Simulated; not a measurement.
# CH6BN: molecular dynamics, part 2 of 2

The plan is to follow the molecule's vibrations and see whether its bonds hold. The start is relaxed first. Runs: 150 steps of 0.5 fs under a Nosé-Hoover thermostat at 700 K; 150 steps of 0.25 fs at constant energy (fourth-order Milne integrator), with velocities drawn for 1500 K. SMILES of the start: CBN.

RKS B3LYP-D4/STO-3G. Earlier steps stand in the parts before.

### Step 9. Frames and traces

One step in 8; energies are changes from step 0:

| time (fs) | T (K) | potential energy change (meV/atom) | total energy change (meV/atom) |
| --- | --- | --- | --- |
| 0.0 | 1500 | 0.0 | 0.00 |
| 2.0 | 1127 | 37.5 | 0.00 |
| 4.0 | 919 | 58.4 | 0.00 |
| 6.0 | 508 | 99.7 | 0.00 |
| 8.0 | 585 | 92.0 | 0.00 |
| 10.0 | 866 | 63.7 | 0.00 |
| 12.0 | 1063 | 43.9 | 0.00 |
| 14.0 | 986 | 51.6 | 0.00 |
| 16.0 | 1086 | 41.6 | 0.00 |
| 18.0 | 1073 | 42.9 | 0.00 |
| 20.0 | 788 | 71.6 | 0.00 |
| 22.0 | 608 | 89.7 | 0.00 |
| 24.0 | 591 | 91.4 | 0.00 |
| 26.0 | 825 | 67.9 | 0.00 |
| 28.0 | 1230 | 27.1 | 0.00 |
| 30.0 | 1249 | 25.2 | 0.00 |
| 32.0 | 892 | 61.1 | 0.00 |
| 34.0 | 1188 | 31.4 | 0.00 |
| 36.0 | 643 | 86.2 | 0.00 |
| 37.5 | 569 | 93.5 | 0.00 |

time (fs), T (K) and a bar:
```
      0.0       1500 ##############################
      1.8       1192 #####################
      3.2        963 ###############
      5.0        737 ########
      6.5        458 
      8.2        625 #####
      9.8        839 ###########
     11.5       1019 ################
     13.0       1075 ##################
     14.8        960 ##############
     16.2       1113 ###################
     18.0       1073 ##################
     19.5        857 ###########
     21.2        656 ######
     22.8        575 ###
     24.5        636 #####
     26.0        825 ###########
     27.8       1178 #####################
     29.2       1345 ##########################
     31.0       1013 ################
     32.5        937 ##############
     34.2       1178 #####################
     35.8        727 ########
     37.5        569 ###
```

### Step 10. Frames from the trajectory

Positions (Å) and forces (eV/Å):

```xyz
9
time_fs=4.8 T=797 dE=0.6362
B    -0.042   -0.345   -0.052   -0.499    1.902   -2.607
H    -0.342   -1.048    0.794    0.868   -0.555    1.311
C     1.291    0.131   -0.811   -0.616   -2.466    0.012
H     2.006   -0.589   -0.378    1.434    1.524   -0.055
H     1.197   -0.248   -1.856   -0.127    0.457    0.295
H     1.463    1.233   -0.880    0.519   -0.995    0.735
N    -1.180    0.116   -0.691    1.472    0.421   -0.845
H    -2.023   -0.027   -0.166   -2.514    0.030   -0.096
H    -1.179    0.663   -1.602   -0.536   -0.317    1.250
9
time_fs=9.5 T=809 dE=0.6249
B    -0.050   -0.337   -0.060   -0.049   -0.707    0.447
H    -0.437   -1.096    0.878    1.915    1.382   -1.276
C     1.291    0.128   -0.822    0.535   -3.114    1.600
H     2.102   -0.470   -0.347    0.278    0.972   -0.359
H     1.217   -0.302   -1.835    0.042    0.648   -0.196
H     1.512    1.197   -0.820   -0.006    0.157   -0.062
N    -1.167    0.098   -0.708   -4.469    0.133    2.738
H    -2.067    0.072   -0.070    1.435   -0.146   -2.091
H    -1.291    0.785   -1.456    0.319    0.675   -0.800
9
time_fs=14.0 T=986 dE=0.4647
B    -0.056   -0.334   -0.070    1.606    1.569   -2.523
H    -0.205   -0.961    0.823   -0.001   -1.556    2.204
C     1.298    0.079   -0.808    1.578    1.412    0.970
H     2.278   -0.189   -0.372   -0.503   -1.524   -0.021
H     1.245   -0.239   -1.858    0.295    0.106   -0.088
H     1.540    1.179   -0.774   -1.474   -0.350   -0.584
N    -1.199    0.089   -0.705   -0.395    2.647   -1.665
H    -2.068    0.116   -0.218   -2.409   -0.965    1.607
H    -1.327    0.936   -1.354    1.302   -1.338    0.099
9
time_fs=18.8 T=969 dE=0.4806
B    -0.039   -0.318   -0.105    0.073   -1.926    2.358
H     0.073   -0.965    0.973   -1.024    0.930   -1.954
C     1.330    0.046   -0.781    0.630    1.887   -2.158
H     2.355   -0.161   -0.398   -1.020   -0.771    0.296
H     1.324   -0.164   -1.886    0.094   -0.437    0.849
H     1.325    1.147   -0.824    0.085    0.442    0.146
N    -1.254    0.109   -0.706   -0.969   -1.163    2.661
H    -2.261   -0.001   -0.253    2.622    0.383   -1.086
H    -1.167    0.935   -1.301   -0.492    0.656   -1.112
9
time_fs=23.5 T=568 dE=0.8433
B    -0.020   -0.328   -0.111   -1.754    0.190   -1.355
H     0.152   -0.872    0.870   -1.015   -0.992    1.207
C     1.365    0.049   -0.783   -2.148    2.090   -1.030
H     2.296   -0.306   -0.334   -0.071    0.655    0.585
H     1.425   -0.181   -1.838   -0.123   -0.654   -0.834
H     1.145    1.164   -0.845    1.897   -0.605    0.527
N    -1.302    0.126   -0.684    7.974    0.663   -0.553
H    -2.209   -0.081   -0.371   -3.135   -0.164    0.982
H    -1.099    0.915   -1.377   -1.625   -1.184    0.472
9
time_fs=28.0 T=1230 dE=0.2441
B    -0.030   -0.339   -0.132   -1.129    0.032    0.172
H     0.026   -0.920    0.907   -0.535   -0.068   -0.600
C     1.368    0.076   -0.804   -0.376   -2.108   -0.374
H     2.221   -0.334   -0.185   -0.793    0.892   -0.788
H     1.493   -0.294   -1.881   -0.215    0.708    1.475
H     1.293    1.151   -0.782    0.992    1.144   -0.289
N    -1.275    0.138   -0.655   -1.105   -1.247    1.019
H    -2.334   -0.115   -0.424    2.991    0.412    0.093
H    -1.291    0.781   -1.460    0.170    0.235   -0.710
9
time_fs=32.8 T=983 dE=0.4679
B    -0.061   -0.348   -0.155    0.990   -0.027    1.302
H    -0.192   -1.010    0.883    0.610    0.734   -1.486
C     1.357    0.092   -0.827   -0.693    2.269    3.045
H     2.075   -0.247   -0.101    1.158   -1.031    0.150
H     1.546   -0.339   -1.779    0.385   -0.383   -1.475
H     1.614    1.224   -0.780   -1.280   -1.802   -0.831
N    -1.244    0.143   -0.625    0.114    1.745   -3.817
H    -2.159   -0.135   -0.383   -2.752   -1.367    2.028
H    -1.449    0.613   -1.571    1.468   -0.138    1.084
9
time_fs=37.5 T=569 dE=0.8419
B    -0.073   -0.350   -0.164    2.135    2.177   -1.807
H    -0.307   -1.038    0.677    0.894   -1.437    2.078
C     1.340    0.121   -0.808    2.130   -4.535    0.785
H     2.090   -0.309   -0.055   -0.623    0.290   -1.229
H     1.624   -0.389   -1.804   -0.849    0.468    1.538
H     1.740    1.097   -0.928   -0.836    2.179   -0.025
N    -1.235    0.159   -0.628   -4.156   -1.601    1.476
H    -2.126   -0.274   -0.107    1.820    1.559   -2.174
H    -1.382    0.465   -1.594   -0.516    0.899   -0.642
```

On run 2: The temperature starts at 1500 K and averages 883 K in the second half, where it ranges from 506 to 1349 K. The total energy strays from its start by at most 0.00 meV/atom, under 0.1 % of the mean kinetic energy, which is good for a step of 0.25 fs. No bond forms or breaks.

### Step 11. Results

This closing draws on all 2 parts.

```
                                     quantity                                    value
                      relaxation of the start                 11 moves, 1.769 eV lower
                                run 1: length                      150 steps of 0.5 fs
      run 1: temperature, first and last step                            700 and 480 K
              run 1: temperature, second half            mean 364 K, from 176 to 532 K
         run 1: potential energy, second half  +40 meV/atom from this run's first step
run 1: largest change of the conserved energy                            0.36 meV/atom
                run 1: bonds formed or broken                                        0
                                run 2: length                     150 steps of 0.25 fs
      run 2: temperature, first and last step                           1500 and 569 K
              run 2: temperature, second half           mean 883 K, from 506 to 1349 K
         run 2: potential energy, second half  +62 meV/atom from this run's first step
    run 2: largest change of the total energy                            0.00 meV/atom
                run 2: bonds formed or broken                                        0
```

In words: Mean temperatures of the second halves: 364 K, 883 K. No bond formed or broke in any run. A run of 38 fs with 9 atoms shows the motion but fixes no equilibrium value. The nuclei move classically, without zero-point motion, which matters most for hydrogen. The basis is very small, so the numbers are rough.

Wall-clock times with 9 atoms in the input: B3LYP-D4/STO-3G relaxation, 17 s; B3LYP-D4/STO-3G dynamics (2 runs), 2.4 min each. They ran on one thread of Arm Neoverse V1. Launch command: `dft run input.yaml --threads 1 --pin off --max-ram 2048MiB --backend cpu --events-out ev --progress --plain --runs-dir out`. This isn't a like-for-like benchmark. The hosts were shared with other jobs. The program was a development build.
